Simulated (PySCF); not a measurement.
# tetrafluoroethene (C2F4): electronic excitations at several levels of theory

Aim: compute the electronic excitations of tetrafluoroethene (C2F4) (`FC(F)=C(F)F`) at several levels, and see how far they spread and what each costs.

Programs: PySCF 2.14.0, with density-fitted response routines of our own. Each step states its level of theory. These are calculated values for one molecule in the gas phase, unless marked as measured. Atoms count from 0, in the outputs and in this text.

## Step 1: Starting geometry

6 atoms, charge 0, multiplicity 1; geometry from: GFN2-xTB. The atoms were then displaced at random by about 0.01 Å, so the start is not that level's minimum.

Bonds of the start (Å): F0–C1 1.31, C1–F2 1.33, C1–C3 1.37, C3–F4 1.31, C3–F5 1.29.

## Step 2: Geometry optimisation at PBE0-D3(BJ)/def2-SVP

Job settings and geometry (Å):

```
{"job": {"xc": "PBE0", "basis": "def2-SVP", "d3": "d3bj", "grid": 1, "shake": 0.01, "kind": "geom"}, "charge": 0, "multiplicity": 1}
F     -1.587030    -0.622290     0.469950
C     -0.635310    -0.029350    -0.214710
F     -1.069160     0.488510    -1.361980
C      0.664110     0.027920     0.201610
F      1.046710    -0.497270     1.335700
F      1.604850     0.602460    -0.475230
```

Started as:

```bash
OMP_NUM_THREADS=1 python probes_run.py task.json out
```

One launch serves the whole session: the jobs run in the order shown.

Standard output:

```text
step   0  E = -474.69254007  max force = 0.052130
step   1  E = -474.69164481  max force = 0.013070
step   2  E = -474.69398155  max force = 0.009139
step   3  E = -474.69467182  max force = 0.007031
step   4  E = -474.69467548  max force = 0.004735
step   5  E = -474.69486900  max force = 0.001412
step   6  E = -474.69487138  max force = 0.000386
optimisation converged
```

It took 15 s on 1 thread of Arm Neoverse V2, shared host; peak memory 0.35 GiB.

Step by step: (the energy doesn't fall at every step)

```csv
step,energy from step 0 (eV),largest force component (eV/Å)
0,0.0000,2.6806
1,0.0244,0.6721
2,-0.0392,0.4699
3,-0.0580,0.3615
4,-0.0581,0.2435
5,-0.0634,0.0726
6,-0.0634,0.0198
```

Close pairs (by a distance rule), those that changed most:

| bond | before (Å) | after (Å) | change (Å) |
| --- | --- | --- | --- |
| C1–C3 | 1.366 | 1.330 | -0.036 |
| C1–F2 | 1.331 | 1.309 | -0.022 |
| C3–F5 | 1.294 | 1.309 | +0.015 |
| F0–C1 | 1.314 | 1.309 | -0.005 |
| C3–F4 | 1.307 | 1.309 | +0.002 |

The end geometry stands in the next job.

| at the end point | value |
| --- | --- |
| point group (found at 0.08 Å tolerance) | D2h |
| rotational constants (GHz, main isotopes) | 5.537, 3.252, 2.049 |
| dipole moment (D) | 0.00 |

## Step 3: Excited states and response: wB97X-D/def2-SVPD

Job settings and geometry (Å):

```
{"job": {"kind": "uv", "xc": "wB97X-D", "basis": "def2-SVPD", "ip": true}, "charge": 0, "multiplicity": 1}
F     -1.719087    -0.363644    -0.096705
C     -0.525173     0.076749    -0.401462
F     -0.469971     0.695095    -1.554028
C      0.533041    -0.087402     0.386524
F      0.478591    -0.705196     1.539207
F      1.726841     0.354027     0.081822
```

Level: TDDFT wB97X-D/def2-SVPD, vertical, gas phase, core orbitals frozen in the response.

Standard output:

```text
coarse grid: 6520 points
cycle   1  E = -474.8552562915  dE =  1.201e+00  |g| = 8.546e-01  |ddm| = 2.966e+00
cycle   2  E = -474.8364524780  dE =  1.880e-02  |g| = 9.805e-01  |ddm| = 1.442e+00
cycle   3  E = -474.9891334322  dE = -1.527e-01  |g| = 7.396e-02  |ddm| = 7.032e-01
cycle   4  E = -474.9899323376  dE = -7.989e-04  |g| = 1.149e-02  |ddm| = 6.676e-02
cycle   5  E = -474.9899709514  dE = -3.861e-05  |g| = 1.813e-03  |ddm| = 2.044e-02
cycle   6  E = -474.9899720250  dE = -1.074e-06  |g| = 3.686e-04  |ddm| = 3.463e-03
final grid: 68832 points
cycle   7  E = -475.0481057757  dE = -1.099e-04  |g| = 8.340e-03  |ddm| = 1.579e-01
cycle   8  E = -475.0481066449  dE = -8.692e-07  |g| = 9.089e-03  |ddm| = 2.055e-02
cycle   9  E = -475.0481182241  dE = -1.158e-05  |g| = 6.264e-04  |ddm| = 5.295e-03
cycle  10  E = -475.0481183032  dE = -7.901e-08  |g| = 2.710e-04  |ddm| = 1.577e-03
cycle  11  E = -475.0481183185  dE = -1.539e-08  |g| = 1.843e-05  |ddm| = 4.179e-04
cycle  12  E = -475.0481183187  dE = -1.630e-10  |g| = 4.192e-06  |ddm| = 4.038e-05
converged SCF energy = -475.0481183187

Static polarisability (au): isotropic 29.042, principal 20.998 28.391 37.737

Singlet excitations
state   eV       nm        f      main configurations
  1   6.9380    178.7   0.02043   H->L 0.96
  2   7.1735    172.8   0.00000   H->L+3 0.86, H->L+6 0.13
  3   8.2549    150.2   0.00013   H->L+2 0.94
  4   8.3527    148.4   0.42216   H->L+1 0.96
  5   9.5671    129.6   0.00000   H->L+4 0.99
  6  10.1651    122.0   0.00000   H->L+6 0.84, H->L+3 0.13
  7  10.5563    117.5   0.07745   H->L+7 0.84, H->L+8 0.09
  8  10.7664    115.2   0.00000   H->L+5 0.98
  9  10.8508    114.3   0.00000   H->L+11 0.88
 10  10.8930    113.8   0.00928   H->L+8 0.87, H->L+7 0.11

Triplet excitations (Tamm-Dancoff, eV): 4.7279 6.6526 6.7612 7.8100
Vertical ionisation energy (delta-SCF) = 10.4015 eV
```

It took 19 s on 1 thread of Arm Neoverse V2, shared host; peak memory 0.58 GiB.

The orbitals next to the gap, with their largest atomic shares:

```csv
orbital,eV,atoms
HOMO−3,-15.40,"F2 24 %, F0 24 %, F4 24 %"
HOMO−2,-15.13,"F5 20 %, F2 20 %, F0 20 %"
HOMO−1,-14.83,"F5 25 %, F4 25 %, F2 25 %"
HOMO,-9.60,"C3 28 %, C1 28 %, F0 11 %"
LUMO,1.99,"C1 35 %, C3 35 %, F0 7 %"
LUMO+1,2.45,"C1 32 %, C3 32 %, F0 9 %"
LUMO+2,2.92,"F4 18 %, F2 18 %, F0 18 %"
```

With each of the 10 states as a Gaussian band of 0.4 eV half-width at 1/e, the curve within the window shown has maxima at 179 nm (ε 830), 149 nm (ε 17,000), 117 nm (ε 3,300) L/(mol cm). Beyond the last state computed it falls off for lack of states. The curve at chosen wavelengths:

```csv
nm,ε (L/mol/cm)
111,463
114,1888
118,3283
121,1885
124,514
128,34
131,8
135,193
138,1252
141,4690
145,12925
148,16947
151,15403
155,8240
158,3722
161,1334
165,332
168,283
171,442
175,711
178,820
182,759
185,598
188,410
192,205
195,107
```

Further results of this job:

| property | computed |
| --- | --- |
| dipole moment (D) | 0.00 |
| polarisability (Å³) | 4.30 |
| HOMO–LUMO gap (eV) | 11.59 |
| −ε(HOMO) (eV) | 9.60 |

## Step 4: Ultraviolet spectrum: LC-wPBE/def2-SVPD

Settings changed since step 3:

```diff
@@ -1,2 +1,2 @@
-{"job": {"kind": "uv", "xc": "wB97X-D", "basis": "def2-SVPD", "ip": true}, "charge": 0, "multiplicity": 1}
+{"job": {"kind": "uv", "xc": "LC-wPBE", "basis": "def2-SVPD", "ip": true}, "charge": 0, "multiplicity": 1}
 F     -1.719087    -0.363644    -0.096705
```

Method: TDDFT LC-wPBE/def2-SVPD, vertical, gas phase, core orbitals frozen in the response.

Standard output:

```text
coarse grid: 6520 points
cycle   1  E = -474.6930447270  dE =  1.259e+00  |g| = 8.904e-01  |ddm| = 2.936e+00
cycle   2  E = -474.7076869542  dE = -1.464e-02  |g| = 9.254e-01  |ddm| = 1.417e+00
cycle   3  E = -474.8416956193  dE = -1.340e-01  |g| = 8.571e-02  |ddm| = 6.523e-01
cycle   4  E = -474.8427677909  dE = -1.072e-03  |g| = 1.362e-02  |ddm| = 7.465e-02
cycle   5  E = -474.8428411359  dE = -7.334e-05  |g| = 1.975e-03  |ddm| = 2.933e-02
cycle   6  E = -474.8428427757  dE = -1.640e-06  |g| = 3.999e-04  |ddm| = 4.669e-03
final grid: 68832 points
cycle   7  E = -474.9261343471  dE = -3.170e-05  |g| = 1.455e-02  |ddm| = 5.579e-02
cycle   8  E = -474.9261281548  dE =  6.192e-06  |g| = 1.583e-02  |ddm| = 1.728e-02
cycle   9  E = -474.9261652132  dE = -3.706e-05  |g| = 3.569e-04  |ddm| = 9.151e-03
cycle  10  E = -474.9261649336  dE =  2.795e-07  |g| = 1.168e-04  |ddm| = 4.965e-04
cycle  11  E = -474.9261652431  dE = -3.094e-07  |g| = 1.001e-05  |ddm| = 1.667e-04
cycle  12  E = -474.9261652431  dE = -6.833e-11  |g| = 3.238e-06  |ddm| = 3.869e-05
converged SCF energy = -474.9261652431

Static polarisability (au): isotropic 29.020, principal 20.642 28.381 38.036

Singlet excitations
state   eV       nm        f      main configurations
  1   7.1539    173.3   0.01642   H->L 0.91
  2   7.1695    172.9   0.00000   H->L+3 0.67, H->L+7 0.32
  3   8.3018    149.3   0.43101   H->L+2 0.97
  4   8.5571    144.9   0.00002   H->L+1 0.87
  5   9.8304    126.1   0.00000   H->L+4 0.99
  6  10.4338    118.8   0.00000   H->L+7 0.64, H->L+3 0.29
  7  10.9021    113.7   0.07852   H->L+6 0.65, H->L+8 0.18
  8  11.1199    111.5   0.00000   H->L+11 0.58, H->L+16 0.16, H->L+1 0.11
  9  11.1588    111.1   0.00000   H->L+5 0.94
 10  11.1995    110.7   0.00890   H->L+8 0.72, H->L+6 0.24

Triplet excitations (Tamm-Dancoff, eV): 4.4298 6.5195 6.7929 7.9800
Vertical ionisation energy (delta-SCF) = 10.4504 eV
```

Run time: 23 s. Hardware: 1 thread of Arm Neoverse V2, shared host; peak memory 0.56 GiB.

Key values: HOMO -10.44 eV, LUMO 2.01 eV; lowest singlet 7.15 eV.

## Step 5: Ultraviolet spectrum: PBE0/6-31G*

Settings changed since step 4:

```diff
@@ -1,2 +1,2 @@
-{"job": {"kind": "uv", "xc": "LC-wPBE", "basis": "def2-SVPD", "ip": true}, "charge": 0, "multiplicity": 1}
+{"job": {"kind": "uv", "xc": "PBE0", "basis": "6-31G*"}, "charge": 0, "multiplicity": 1}
 F     -1.719087    -0.363644    -0.096705
```

Level: TDDFT PBE0/6-31G*, vertical, gas phase, core orbitals frozen in the response.

Standard output:

```text
coarse grid: 6520 points
cycle   1  E = -474.9190052917  dE =  1.167e+00  |g| = 8.366e-01  |ddm| = 2.681e+00
cycle   2  E = -474.7735634703  dE =  1.454e-01  |g| = 1.269e+00  |ddm| = 1.262e+00
cycle   3  E = -475.0354784716  dE = -2.619e-01  |g| = 3.877e-02  |ddm| = 8.149e-01
cycle   4  E = -475.0357395730  dE = -2.611e-04  |g| = 5.114e-03  |ddm| = 2.398e-02
cycle   5  E = -475.0357441344  dE = -4.561e-06  |g| = 8.669e-04  |ddm| = 3.132e-03
final grid: 68832 points
cycle   6  E = -475.0422231314  dE = -1.301e-05  |g| = 6.593e-03  |ddm| = 1.273e-02
cycle   7  E = -475.0422148447  dE =  8.287e-06  |g| = 9.823e-03  |ddm| = 1.004e-02
cycle   8  E = -475.0422308782  dE = -1.603e-05  |g| = 2.254e-04  |ddm| = 5.886e-03
cycle   9  E = -475.0422308893  dE = -1.104e-08  |g| = 4.963e-05  |ddm| = 2.210e-04
cycle  10  E = -475.0422308897  dE = -4.212e-10  |g| = 1.324e-05  |ddm| = 4.296e-05
converged SCF energy = -475.0422308897

Static polarisability (au): isotropic 22.027, principal 13.111 21.638 31.332

Singlet excitations
state   eV       nm        f      main configurations
  1   7.2178    171.8   0.00000   H->L+1 1.00
  2   8.4935    146.0   0.41237   H->L 0.96
  3   9.4345    131.4   0.00000   H->L+2 0.99
  4   9.8041    126.5   0.04673   H->L+3 0.99
  5  11.3746    109.0   0.00000   H-1->L 1.00
  6  11.4964    107.8   0.00000   H-2->L 0.99
  7  11.8930    104.2   0.00000   H-3->L 1.00
  8  12.3451    100.4   0.01374   H-4->L 0.80, H-2->L+1 0.19
  9  12.6038     98.4   0.00000   H-5->L 0.93
 10  12.7603     97.2   0.08236   H-1->L+1 0.97

Triplet excitations (Tamm-Dancoff, eV): 4.6415 6.5444 8.1250 8.9083
```

It took 5.8 s on 1 thread of Arm Neoverse V2, shared host; peak memory 0.43 GiB.

This run: HOMO -7.00 eV, LUMO 1.24 eV; lowest singlet 7.22 eV.

## Step 6: TDDFT and polarisability: PBE0/def2-SVP

Settings changed since step 5:

```diff
@@ -1,2 +1,2 @@
-{"job": {"kind": "uv", "xc": "PBE0", "basis": "6-31G*"}, "charge": 0, "multiplicity": 1}
+{"job": {"kind": "uv", "xc": "PBE0", "basis": "def2-SVP"}, "charge": 0, "multiplicity": 1}
 F     -1.719087    -0.363644    -0.096705
```

Level: TDDFT PBE0/def2-SVP, vertical, gas phase, core orbitals frozen in the response.

Standard output:

```text
coarse grid: 6520 points
cycle   1  E = -474.5135161449  dE =  1.129e+00  |g| = 8.424e-01  |ddm| = 2.792e+00
cycle   2  E = -474.3724064522  dE =  1.411e-01  |g| = 1.255e+00  |ddm| = 1.478e+00
cycle   3  E = -474.6318499116  dE = -2.594e-01  |g| = 5.121e-02  |ddm| = 9.263e-01
cycle   4  E = -474.6322484969  dE = -3.986e-04  |g| = 7.649e-03  |ddm| = 2.829e-02
cycle   5  E = -474.6322572929  dE = -8.796e-06  |g| = 1.740e-03  |ddm| = 6.476e-03
final grid: 68832 points
cycle   6  E = -474.6923723322  dE = -1.763e-05  |g| = 5.498e-03  |ddm| = 1.187e-02
cycle   7  E = -474.6923672351  dE =  5.097e-06  |g| = 7.919e-03  |ddm| = 9.280e-03
cycle   8  E = -474.6923780870  dE = -1.085e-05  |g| = 4.024e-04  |ddm| = 5.457e-03
cycle   9  E = -474.6923781171  dE = -3.011e-08  |g| = 3.922e-05  |ddm| = 3.785e-04
cycle  10  E = -474.6923781174  dE = -2.423e-10  |g| = 1.033e-05  |ddm| = 3.502e-05
converged SCF energy = -474.6923781174

Static polarisability (au): isotropic 21.526, principal 13.683 20.631 30.265

Singlet excitations
state   eV       nm        f      main configurations
  1   7.2902    170.1   0.00000   H->L+1 1.00
  2   8.5019    145.8   0.42705   H->L 0.97
  3   9.1727    135.2   0.07818   H->L+2 0.99
  4   9.5222    130.2   0.00000   H->L+3 0.99
  5  11.3576    109.2   0.00000   H-1->L 1.00
  6  11.4888    107.9   0.00000   H-2->L 0.99
  7  11.8777    104.4   0.00000   H-3->L 1.00
  8  12.3500    100.4   0.01698   H-4->L 0.81, H-2->L+1 0.18
  9  12.6008     98.4   0.00000   H-5->L 0.93
 10  12.8232     96.7   0.00145   H-6->L 0.97

Triplet excitations (Tamm-Dancoff, eV): 4.6401 6.6269 8.3017 8.3484
```

It took 5.8 s on 1 thread of Arm Neoverse V2, shared host; peak memory 0.43 GiB.

This run: HOMO -7.34 eV, LUMO 0.89 eV; lowest singlet 7.29 eV.

(Part 1 of 2 ends here.)
